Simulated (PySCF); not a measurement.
Metal–ligand bonds in Cd(Cl)1–Y. Isolated molecules, 0 K electronic values unless said otherwise. One relaxed conformer stands for each flexible species; it need not be the lowest. Multiplicities are imposed; where one is given, others were not computed. Strings in code marks are SMILES.

The numbers are results of TPSSh-D3(BJ)/def2-TZVP // r2SCAN-D4/def2-SVP in PySCF 2.14.0, not measurements. 

```
species                     mean distance from the central atom to its bonded neighbours (Å)  coordination number
--------------------------  ----------------------------------------------------------------  -------------------
Y = Cl ([Cd(Cl)2])                                                                     2.276                    2
Y = F ([Cd(Cl)(F)])                                                                      [?]                    2
Y = Br                                                                                 2.340                    2
Y = OH ([Cd(Cl)(OH)])                                                                  2.120                  [?]
Y = OCH3 ([Cd(Cl)(OCH3)])                                                              2.123                    2
free radical OCH3 (`C[O]`)                                                                 –                    –
```

Question: Some entries are withheld; supply them.

Answer: 
- Y = F ([Cd(Cl)(F)]), mean distance from the central atom to its bonded neighbours (Å): 2.096
- Y = OH ([Cd(Cl)(OH)]), coordination number: 2
